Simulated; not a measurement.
Debugging a rigid scan of one bond length of C2H6N2, SMILES CC(=N)N (unnamed code's Python interface).

The script, `scan_c2h6n2.py`:
```python
'''Potential curve of C2H6N2 along one bond.'''

import dft as az
import numpy as np

BASIS_SET = 'def2-SVP'
XC = 'pbe0'


def main() -> None:
    geometry_ang = [
        ('C', [-1.35454, 0.3307, -1.88592]),
        ('C', [0.08579, -0.60659, 0.25568]),
        ('N', [-0.49567, -2.79713, 1.13193]),
        ('N', [2.1038, 0.88003, 1.23738]),
        ('H', [-2.46398, -1.12569, -2.88614]),
        ('H', [-2.80639, 1.82205, -1.18484]),
        ('H', [-0.15647, 1.35132, -3.26748]),
        ('H', [0.86907, -3.20191, 2.56867]),
        ('H', [2.49762, 0.5106, 3.12254]),
        ('H', [1.87779, 2.73988, 0.91348]),
    ]
    c2h6n2 = az.Crystal.molecule()
    for symbol, xyz in geometry_ang:
        c2h6n2 = c2h6n2.atom(symbol, xyz)

    symbols = [site.symbol for site in c2h6n2.cartesian_sites]
    start = np.array([site.position_ang for site in c2h6n2.cartesian_sites])
    axis = (start[5] - start[0]) / np.linalg.norm(start[5] - start[0])
    moving = [5]
    lengths, energies = [0.99, 1.07, 1.16, 1.28, 1.45, 1.74, 2.09, 2.56], []
    for length in lengths:
        xyz = start.copy()
        xyz[moving] += (length - np.linalg.norm(start[5] - start[0])) * axis
        point = az.Crystal.molecule()
        for symbol, place in zip(symbols, xyz):
            point = point.atom(symbol, place.tolist())
        calc = (
            point.calculation()
            .basis(gaussian=BASIS_SET)
            .functional(XC)
        )
        report = calc.run(threads=1).report
        energies.append(report['free_energy_ev'])
        print(f'r = {length:6.3f} A  E = {energies[-1]:.5f} eV  <S^2> = {abs(report["mean_field"]["state"]["spin_squared"]):.3f}')

    print('energy above the lowest point (eV):', [round(e - min(energies), 3) for e in energies])


if __name__ == '__main__':
    main()
```

Output of `python scan_c2h6n2.py`:
```text
r =  0.990 A  E = -5103.58764 eV  <S^2> = 0.000
r =  1.070 A  E = -5103.86288 eV  <S^2> = 0.000
r =  1.160 A  E = -5103.85655 eV  <S^2> = 0.000
r =  1.280 A  E = -5103.55017 eV  <S^2> = 0.000
r =  1.450 A  E = -5102.85558 eV  <S^2> = 0.000
r =  1.740 A  E = -5101.55769 eV  <S^2> = 0.000
r =  2.090 A  E = -5100.24887 eV  <S^2> = 0.000
r =  2.560 A  E = -5099.07161 eV  <S^2> = 0.000
energy above the lowest point (eV): [0.275, 0.0, 0.006, 0.313, 1.007, 2.305, 3.614, 4.791]
```

No error stopped it. What is wrong with the input all the same?

The fault: lengths in bohr are read as angstrom. The correction:

```diff
--- before
+++ after
@@ -11,12 +11,12 @@
     geometry_ang = [
-        ('C', [-1.35454, 0.3307, -1.88592]),
-        ('C', [0.08579, -0.60659, 0.25568]),
-        ('N', [-0.49567, -2.79713, 1.13193]),
-        ('N', [2.1038, 0.88003, 1.23738]),
-        ('H', [-2.46398, -1.12569, -2.88614]),
-        ('H', [-2.80639, 1.82205, -1.18484]),
-        ('H', [-0.15647, 1.35132, -3.26748]),
-        ('H', [0.86907, -3.20191, 2.56867]),
-        ('H', [2.49762, 0.5106, 3.12254]),
-        ('H', [1.87779, 2.73988, 0.91348]),
+        ('C', [-0.7168, 0.175, -0.998]),
+        ('C', [0.0454, -0.321, 0.1353]),
+        ('N', [-0.2623, -1.4802, 0.599]),
+        ('N', [1.1133, 0.4657, 0.6548]),
+        ('H', [-1.3039, -0.5957, -1.5273]),
+        ('H', [-1.4851, 0.9642, -0.627]),
+        ('H', [-0.0828, 0.7151, -1.7291]),
+        ('H', [0.4599, -1.6944, 1.3593]),
+        ('H', [1.3217, 0.2702, 1.6524]),
+        ('H', [0.9937, 1.4499, 0.4834]),
     ]
```

After the fix:

```console
$ python scan_c2h6n2.py
r =  0.990 A  E = -5141.45535 eV  <S^2> = 0.000
r =  1.070 A  E = -5141.70897 eV  <S^2> = 0.000
r =  1.160 A  E = -5141.69044 eV  <S^2> = 0.000
r =  1.280 A  E = -5141.37892 eV  <S^2> = 0.000
r =  1.450 A  E = -5140.68533 eV  <S^2> = 0.000
r =  1.740 A  E = -5139.38735 eV  <S^2> = 0.000
r =  2.090 A  E = -5138.05230 eV  <S^2> = 0.000
r =  2.560 A  E = -5136.77232 eV  <S^2> = 0.000
energy above the lowest point (eV): [0.254, 0.0, 0.019, 0.33, 1.024, 2.322, 3.657, 4.937]
```

Total energies depend on the basis set; only differences at equal settings carry meaning. The rest of the molecule is held rigid at a force-field or estimated start geometry, and the basis set is modest; single-reference methods fail as a bond breaks. The orbitals are restricted, so S² is zero by construction. Toward dissociation an unrestricted state can lie under the restricted one, by tenths of an eV for polar bonds under a functional and by 1 to 2 eV or more for others. Hardware and time: 15 s on 1 thread of Arm Neoverse V2 (shared host), peak memory 0.22 GiB.
